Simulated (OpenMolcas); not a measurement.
**C3H3 (SMILES C#C[CH2]), step by step**

Aim: a single-point energy (doublet C3H3, UHF/ANO-L-MB), then the energy (doublet C3H3, CASSCF(7,7)/ANO-L-VDZP), then a single-point energy (doublet C3H3, CASPT2(7,7)/ANO-L-VDZP), then the energy (singlet [C3H3]+, CASPT2(6,7)/ANO-L-VDZP) of C3H3. 

The results are computed with OpenMolcas 26.06.

1 further run of the same task is left out (set aside as unsound or not needed).

## 1. The molecule

The species is C3H3 (6 atoms), meant as a doublet with charge 0. As SMILES, `C#C[CH2]`. The shape is that of a GFN2-xTB optimisation.

Bond lengths: C1–C2 1.219 Å, C2–C3 1.352 Å, C1–H4 1.048 Å, C3–H5 1.075 Å, C3–H6 1.075 Å. Angles: C1–C2–C3 179.9°, C2–C1–H4 180.0°, C2–C3–H5 120.7°, C2–C3–H6 120.6°, H5–C3–H6 118.7°.

## 2. A single-point energy at UHF/ANO-L-MB (run 1)

Contents of step1.input:

```
&gateway
  coord
  6
  bohr
  C     -2.34853273    -1.13461046    -1.09464275
  C     -0.43544959    -0.21215955    -0.20153929
  C      1.68605144     0.81407512     0.78591820
  H     -3.99231100    -1.92891904    -1.86228730
  H      3.41832559     0.83408732    -0.27427485
  H      1.67189739     1.62752662     2.64680710
  basis = ANO-L-MB
  group = NoSym

&seward

&scf
  uhf
  spin = 2
  prorbitals = 1 1
```

On the command line:

```
$ export MOLCAS_MEM=1860
$ pymolcas step1.input > step1.log
```

What it wrote:

```text
--- Start Module: gateway ---
[...]
--- Stop Module: gateway /rc=_RC_ALL_IS_WELL_ ---
--- Start Module: seward ---
[...]
      Basis functions           18
--- Stop Module: seward /rc=_RC_ALL_IS_WELL_ ---
--- Start Module: scf ---
[...]
       Convergence after  16 Iterations
[...]
::    Total SCF energy                               -114.9731035587
[...]
      Total spin, S                                     0.6089099062
[...]
      Total electronic charge=   21.000000
      Total            charge=   -0.000000
[...]
      Dipole Moment (debye):
      Origin of the operator (angstrom)=   -0.1637   -0.0794   -0.0761
                   X=  1.7330E-01               Y=  8.5175E-02               Z=  7.9485E-02           Total=  2.0882E-01
      Quadrupole Moment (debye*angstrom):
[...]
--- Stop Module: scf /rc=_RC_ALL_IS_WELL_ ---
[...]
```

It took 2.1 s on 1 thread of Arm Neoverse V2, shared host; peak memory 0.37 GiB.

## 3. A single-point energy at CASSCF(7,7)/ANO-L-VDZP (run 2)

Contents of step2.inp:

```
* C3H3 CASSCF
&gateway
coord
6
bohr
C     -2.34853273    -1.13461046    -1.09464275
C     -0.43544959    -0.21215955    -0.20153929
C      1.68605144     0.81407512     0.78591820
H     -3.99231100    -1.92891904    -1.86228730
H      3.41832559     0.83408732    -0.27427485
H      1.67189739     1.62752662     2.64680710
basis=ANO-L-MB
group=NoSym
&seward
&rasscf
fileorb=$CurrDir/step1.UnaOrb
spin=2
nactel=7 0 0
inactive=7
ras2=7
orblisting=Nothing
>>> COPY $Project.RunFile RUNFIL1
>>> COPY $Project.RasOrb INPORB
&gateway
coord
6
bohr
C     -2.34853273    -1.13461046    -1.09464275
C     -0.43544959    -0.21215955    -0.20153929
C      1.68605144     0.81407512     0.78591820
H     -3.99231100    -1.92891904    -1.86228730
H      3.41832559     0.83408732    -0.27427485
H      1.67189739     1.62752662     2.64680710
basis=ANO-L-VDZP
group=NoSym
&seward
>>> COPY $Project.RunFile RUNFIL2
&expbas
&rasscf
fileorb=$Project.ExpOrb
spin=2
nactel=7 0 0
inactive=7
ras2=7
orblisting=Nothing
orbappear=Compact
```

On the command line:

```
$ export MOLCAS_MEM=1860
$ pymolcas step2.inp > step2.log
```

What it wrote:

```text
[...]
      Basis functions           18
[...]
      Number of active orbitals                  7
[...]
      Spin quantum number                      0.5
[...]
      Active orbitals                            7
[...]
      Number of CSFs                           784
[...]
      Number of root(s) required                 1
[...]
      Convergence after 13 iterations
[...]
      printout of CI-coefficients larger than  0.05 for root  1
      energy=    -115.054686
      conf/sym  1111111     Coeff  Weight
             1  222u000  -0.95481 0.91165
             8  22udu00   0.13311 0.01772
            35  22uud00   0.07711 0.00595
            80  220u200  -0.09801 0.00961
            91  2uduud0  -0.08082 0.00653
           110  202u020  -0.13549 0.01836
[...]
      Natural orbitals and occupation numbers for root  1
      sym 1:   1.984897   1.931851   1.930656   1.000331   0.068760   0.067762   0.015743
      ************************************************************************************************************************
      *                                                    Final results                                                     *
[...]
::    RASSCF root number  1 Total energy:   -115.05468626
[...]
      Basis functions           57
[...]
      Convergence after 10 iterations
[...]
      Natural orbitals and occupation numbers for root  1
      sym 1:   1.982290   1.938697   1.936742   1.001347   0.061577   0.060814   0.018533
      ************************************************************************************************************************
      *                                                    Final results                                                     *
[...]
::    RASSCF root number  1 Total energy:   -115.36629124
[...]
      Total electronic charge=   21.000000
      Total            charge=   -0.000000
[...]
```

It took 6.9 s on 1 thread of Arm Neoverse V2, shared host; peak memory 0.39 GiB.

Run 3 isn't shown in full; the table further down has it.

## 4. The singlet cation: a single-point energy at CASPT2(6,7)/ANO-L-VDZP (ipea shift 0.25 Eh, pt2 variant SS) (run 4)

Contents of step4.input:

```
>>> EXPORT MOLCAS_PRINT=2
&GATEWAY
Coord
6
angstrom
C       -1.242790      -0.600410      -0.579260
C       -0.230430      -0.112270      -0.106650
C        0.892220       0.430790       0.415890
H       -2.112640      -1.020740      -0.985480
H        1.808900       0.441380      -0.145140
H        0.884730       0.861250       1.400630
Basis
ANO-L-VDZP
Group
NoSym
&SEWARD
&RASSCF
FileOrb
$CurrDir/step2.RasOrb
Spin
1
Nactel
6 0 0
Inactive
7
Ras2
7
OrbListing
Nothing
OrbAppear
Compact
&CASPT2
Imaginary
0.2
```

On the command line:

```
$ export MOLCAS_MEM=1860
$ pymolcas step4.input > step4.log
```

What it wrote:

```text
--- Start Module: gateway ---
[...]
--- Stop Module: gateway /rc=_RC_ALL_IS_WELL_ ---
[...]
      Basis functions           57
[...]
      Number of active orbitals                  7
[...]
      Spin quantum number                      0.0
[...]
      Active orbitals                            7
[...]
      Number of CSFs                           490
[...]
      Number of root(s) required                 1
[...]
      Convergence after 16 iterations
[...]
      printout of CI-coefficients larger than  0.05 for root  1
      energy=    -115.080633
      conf/sym  1111111     Coeff  Weight
             1  2220000   0.95418 0.91047
            14  2202000  -0.17950 0.03222
            16  2200200  -0.06826 0.00466
            27  2udu0d0   0.07453 0.00555
            28  2ud0ud0  -0.06232 0.00388
            49  2020020  -0.13009 0.01692
[...]
      Natural orbitals and occupation numbers for root  1
      sym 1:   1.982524   1.936065   1.895748   0.083886   0.021479   0.062833   0.017463
      ************************************************************************************************************************
      *                                                    Final results                                                     *
[...]
::    RASSCF root number  1 Total energy:   -115.08063260
[...]
      Total electronic charge=   20.000000
      Total            charge=    1.000000
[...]
      Dipole Moment (debye):
      Origin of the operator (angstrom)=   -0.1637   -0.0794   -0.0761
                   X=  6.5676E-01               Y=  3.1893E-01               Z=  3.0417E-01           Total=  7.9093E-01
      Center of Charge (angstrom)
[...]
      E2 (Variational):          -0.2381460113
      Total energy:            -115.3187786102
[...]
      Reference weight:           0.92224
[...]
::    CASPT2 Root  1     Total energy:   -115.31877861
[...]
```

It took 6.3 s on 1 thread of Arm Neoverse V2, shared host; peak memory 0.39 GiB.

## 5. The series

| run | level | active rule | inactive | partner | energy (Eh) | dipole moment (D) of the reference | wall time |
| --- | --- | --- | --- | --- | --- | --- | --- |
| 1 | UHF/ANO-L-MB | – | – | base | -114.973104 | 0.21 | 2.1 s |
| 2 | CASSCF(7,7)/ANO-L-VDZP | frontier window | 7 | base | -115.366291 | 0.19 | 6.9 s |
| 3 | CASPT2(7,7)/ANO-L-VDZP (ipea shift 0.25 Eh, pt2 variant SS) | frontier window | 7 | base | -115.633068 | 0.19 | 5.7 s |
| 4 | CASPT2(6,7)/ANO-L-VDZP (ipea shift 0.25 Eh, pt2 variant SS) | frontier window | 7 | cation | -115.318779 | – | 6.3 s |

## 6. Summary of results

```
                                          quantity          value
                      singlet cation: total energy  -115.31878 Eh
vertical ionisation energy (to the singlet cation)       8.552 eV
```

What this shows: The vertical ionisation energy comes to 8.55 eV (825 kJ/mol). Only the singlet of the ionised species was computed; a triplet could lie lower. In run 1 the basis is minimal, so the values are rough. Spin contamination of the reference: run 1 ⟨S²⟩ = 0.98. All runs together took 21 s, the longest 6.9 s.
